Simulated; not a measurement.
Pulling on the F1–F2 bond in F2 (multiplicity 1 held). Energies count from the point at 1.396 Å.


R- and RO- levels are restricted; in cc, def2 and unpolarised 6-31G sets they are followed outwards from rest. Active spaces are followed from rest. Curves can end on different states.

Correlated levels freeze the cores.

Codes used: unnamed code (Gaussian orbitals).

R-PBE/cc-pVTZ gives 101.67 kcal/mol for the energy at R = 5.586 Å.

Task: Where do these levels fall relative to PBE: R-r2SCAN/cc-pVTZ, R-wB97X-V/cc-pVTZ, R-CCSD(T)/cc-pVTZ, SC-NEVPT2 on CASSCF(14,8)/cc-pVTZ, FIC-MRCISD+Q on CASSCF(14,8)/cc-pVTZ.

Result: R-r2SCAN/cc-pVTZ 10.43; R-wB97X-V/cc-pVTZ 69.66; R-CCSD(T)/cc-pVTZ -94.29; SC-NEVPT2 on CASSCF(14,8)/cc-pVTZ -60.72; FIC-MRCISD+Q on CASSCF(14,8)/cc-pVTZ -68.59 kcal/mol. 2 of 5 lie above PBE; the widest gap is to R-CCSD(T)/cc-pVTZ. At this distance restricted CCSD(T) has turned over and lies far below the two multireference levels, which is a failure of the method on a closed-shell reference and not the bond's true energy.

Doubts at one or more of the structures used: a restricted determinant that unrestricted orbitals would lower (R-PBE/cc-pVTZ, R-r2SCAN/cc-pVTZ, R-wB97X-V/cc-pVTZ, R-CCSD(T)/cc-pVTZ); other coupled-cluster roots lie near (R-CCSD(T)/cc-pVTZ).

The program is a code for electronic structure.
